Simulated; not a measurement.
**H$_{2}$S, singlet along the scale of all distances**

Starting geometry (PBE0/def2-TZVP stationary point for this spin, not checked as a minimum):

```xyz
3

S     0.0000   -0.0550    0.0000
H     0.0000    0.8742   -0.9672
H     0.0000    0.8742    0.9672
```

From there all distances are scaled together; atoms are numbered as listed. Energies are in eV, counted from the starting geometry at the same level.

Basis cc-pVDZ. Only valence electrons are correlated (noble-gas cores frozen). R marks a restricted (for open shells ROHF) determinant, U an unrestricted one. Active spaces: valence = (8e, 6o) chosen from the atoms' valence shells.

Unrestricted rows (U) aren't spin-pure: their determinants' ⟨S²⟩ exceeds S(S+1) by up to 1.98, so they mix in states of higher spin. Runs in a small pair space aren't shown, since their orbitals change along the scan. A value is left out where its run failed or describes another state than the reference as far as symmetry and spin tell, or, spin-broken singlets apart, can't be checked.

Full CI is exact within this basis and frozen core; it isn't the basis-set limit. The frozen core follows each run's orbitals, which can shift R against U totals by a few meV.

```
scale of all distances  full CI  unpaired electrons (full CI)  error UMP2  error CISD  error RCCSDTQ  error NEVPT2 (valence space)  error NEVPT4(SD) (valence space)  error MRCISD (valence space)
                 0.865    1.417                          0.04      -0.050      -0.035          0.000                        -0.011                            -0.005                        -0.005
                 1.000    0.000                          0.04       0.000       0.000          0.000                         0.000                             0.000                         0.000
                 1.109    0.377                          0.06       0.061       0.043          0.000                        -0.020                            -0.003                        -0.004
                 1.293    2.057                          0.13       0.231       0.163          0.000                        -0.063                            -0.010                        -0.017
                 1.518    4.229                          0.41       1.232       0.444          0.001                        -0.093                            -0.017                        -0.034
                 1.764    5.882                          1.27       0.700       0.975          0.000                        -0.103                            -0.022                        -0.050
                 2.029    6.765                          2.64       0.155       1.757        -0.018*                        -0.107                            -0.028                        -0.063
                 2.380    7.135                          3.68      -0.099           –        -0.073*                        -0.110                            -0.032                        -0.071
```

An asterisk marks runs whose energy the program itself flagged as in doubt.

Unpaired electrons are Σ n²(2−n)² over natural occupations. Errors are those of relative energies. In total energy the starting point itself misses full CI by: UMP2 0.722, CISD 0.316, RCCSDTQ 0.000, NEVPT2 (valence space) 0.812, NEVPT4(SD) (valence space) 0.071, MRCISD (valence space) 0.191 eV.

Spread of the error over the points with a reference, to 2.380 (largest less smallest): NEVPT4(SD) (valence space) 0.032, MRCISD (valence space) 0.071, RCCSDTQ 0.074, NEVPT2 (valence space) 0.110, UMP2 1.331, CISD 1.792 (7 of 8 points) eV.

Going outwards, the relative energy of UMP2 first misses by more than 0.043 eV (1 kcal/mol) at 1.109.

Going outwards, the relative energy of CISD first misses by more than 0.043 eV (1 kcal/mol) at 1.293.

Going outwards, the relative energy of RCCSDTQ first misses by more than 0.043 eV (1 kcal/mol) at 2.380.

Going outwards, the relative energy of NEVPT2 (valence space) first misses by more than 0.043 eV (1 kcal/mol) at 1.293.

Going outwards, the relative energy of MRCISD (valence space) first misses by more than 0.043 eV (1 kcal/mol) at 1.764.

Time and hardware: 180 timed runs behind this (inputs of 3 atoms) took 0.12 s to 4.5 min of wall time each (median 0.77 s), on one thread of Arm Neoverse V1. For example: PBE0/cc-pVDZ (12 runs), 0.3 to 3.5 s each; PBE/cc-pVDZ (8 runs), 0.3 to 3.7 s each; CCSD(T)/cc-pVDZ (12 runs), 0.21 to 3.9 s each; CCSDT(Q)/cc-pVDZ (12 runs), 0.81 to 8.5 s each; CCSDTQ/cc-pVDZ (8 runs), 8.5 to 34 s each. Launch command: `dft run in.yaml --threads 1 --pin off --events-out ev --progress --plain --max-ram 2393MiB`. The times give a sense of scale, and aren't a controlled comparison. The hosts were shared with other jobs. The program was a development build.
